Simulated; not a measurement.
What does this script print? It uses the DFT code, driven from Python.

The script, `scan_c2h3n.py`:
```python
import logging
import sys

import dft as az
import numpy as np

logging.basicConfig(stream=sys.stdout, format='%(name)s: %(message)s')
log = logging.getLogger('dft_job')
log.setLevel(logging.INFO)

GEOMETRY = '''
C    -0.67420   -0.08020   -0.58770
C     0.15840    0.14570    0.32700
N     0.92400    0.32190    1.15550
H    -0.63290    0.57850   -1.50180
H    -1.51330   -0.76690   -0.48140
H     1.78020   -0.26310    1.04230
'''

system = az.Crystal.molecule()
for line in GEOMETRY.strip().splitlines():
    symbol, *xyz = line.split()
    system = system.atom(symbol, [float(v) for v in xyz])

symbols = [site.symbol for site in system.cartesian_sites]
start = np.array([site.position_ang for site in system.cartesian_sites])
axis = (start[0] - start[1]) / np.linalg.norm(start[0] - start[1])
moving = [0, 3, 4]
lengths, energies = [1.07, 1.16, 1.26, 1.38, 1.57, 1.89, 2.26, 2.77], []
for length in lengths:
    xyz = start.copy()
    xyz[moving] += (length - np.linalg.norm(start[0] - start[1])) * axis
    point = az.Crystal.molecule()
    for symbol, place in zip(symbols, xyz):
        point = point.atom(symbol, place.tolist())
    model = point.calculation()
    model = model.basis(gaussian='6-31G*')
    model = model.correlation('mp2')
    model = model.charge(-1)
    r = model.run(threads=1, backend='cpu').report
    energies.append(r['free_energy_ev'])
    log.info(f'r = {length:6.3f} A  E = {energies[-1]:.5f} eV  <S^2> = {abs(r["mean_field"]["state"]["spin_squared"]):.3f}')

print('energy above the lowest point (eV):', [round(e - min(energies), 3) for e in energies])
```

```console
$ python scan_c2h3n.py
dft_job: r =  1.070 A  E = -3591.65129 eV  <S^2> = 0.750
dft_job: r =  1.160 A  E = -3593.81719 eV  <S^2> = 0.750
dft_job: r =  1.260 A  E = -3594.82513 eV  <S^2> = 0.750
dft_job: r =  1.380 A  E = -3594.94772 eV  <S^2> = 0.750
dft_job: r =  1.570 A  E = -3594.49082 eV  <S^2> = 0.750
dft_job: r =  1.890 A  E = -3592.62016 eV  <S^2> = 0.750
dft_job: r =  2.260 A  E = -3591.58035 eV  <S^2> = 0.750
dft_job: r =  2.770 A  E = -3592.09125 eV  <S^2> = 0.750
energy above the lowest point (eV): [3.296, 1.131, 0.123, 0.0, 0.457, 2.328, 3.367, 2.856]
```

What to keep in mind:
- The input holds a mistake (the net charge is wrong for this system), so what it prints is no property of C2H3N.
- The rest of the molecule is held rigid at a force-field or estimated start geometry, and the basis set is modest; single-reference methods fail as a bond breaks.
- Toward dissociation an unrestricted state can lie under the restricted one, by tenths of an eV for polar bonds under a functional and by 1 to 2 eV or more for others.
- S² is that of the Hartree-Fock reference.
- Anions want diffuse functions, which this basis lacks.
- The whole script took 11 s on 1 thread of Arm Neoverse V1, with other jobs on the host, peak memory 0.16 GiB.
